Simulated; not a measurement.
F₂, triplet, at the geometry of the source list (a higher spin typed on purpose: for a closed-shell molecule this is an excited state); R2SCAN/def2-TZVP.

The program was given this input:
Input:
```yaml
crystal:
  periodic: [false, false, false]
  atoms:
    - {symbol: F, position_ang: [0.70100000, 0.00000000, 0.00000000]}
    - {symbol: F, position_ang: [-0.70100000, 0.00000000, 0.00000000]}
basis:
  gaussian:
    orbitals: def2-TZVP
hamiltonian:
  xc: r2scan
magnetization: {spin_polarized: true, initial_magnetization: 2}
accuracy: high
```

The log (banner, timings and long lists left out):

```
Functional definition: r2SCAN
881 factors; integrals over basis functions are off by at most 3.5e-9 eV
mean field evaluation 1: about -5425.8898 eV, gradient 1.2e1 eV
mean field evaluation 2: about -5426.0258 eV, gradient 8.2e0 eV
mean field evaluation 4: about -5426.1859 eV, gradient 3.8e-1 eV
mean field evaluation 8: about -5426.1880 eV, gradient 3.8e-3 eV
mean field evaluation 16: about -5426.1880 eV, gradient 4.4e-7 eV
mean field evaluation 32: about -5426.0409 eV, gradient 7.3e0 eV
mean field -5426.18796243 eV, -199.4087296171 hartree, gradient 2.3e-8 eV, S^2 2.007943; 2 other end points of the search recorded, 0 dependent functions left out
reference -5426.18796282 eV, -199.4087296312 hartree; 10, 8 occupied and 52, 54 virtual orbitals, 881 factors
Total energy: -5426.18796282 eV, -199.4087296312 hartree
```
